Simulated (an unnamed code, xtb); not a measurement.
One start relaxed at several levels (xtb for GFN2-xTB, else the unnamed code in def2-TZVP; the unnamed code runs restricted): C2F4 (intended: SMILES FC(F)=C(F)F), bond F1-C2 stretched by 0.5 A.

```xyz
6

F      1.0852    -0.5420     1.8213
C     -0.0781    -0.5007     0.3722
F     -0.9816    -1.5025     0.2107
C     -0.0262     0.5044    -0.5021
F     -0.8766     0.5346    -1.5615
F      0.8773     1.5062    -0.3406
```
Charge 0, spin multiplicity 1.

Bonds are judged by distance (1.2 times the sum of covalent radii, 1.32 for bridging hydrogen, 1.5 where pieces are held stiffly; atoms across a flat four-ring of two O, N, S or halogen bridges, and doubly bridged s-block atoms, are not joined).

```csv
level,first stationary point,lowering from it (kcal/mol),final structure,point group,C–C bonds (Å),C–F bonds (Å),lowest mode (cm⁻¹),"rough cost (core-s, shared machine)"
GFN2-xTB,minimum,0.0,same bonds,D2h,1.329,1.320,169,-
PBE0-D3(BJ),minimum,0.0,same bonds,D2h,1.320,1.310,203,200
```
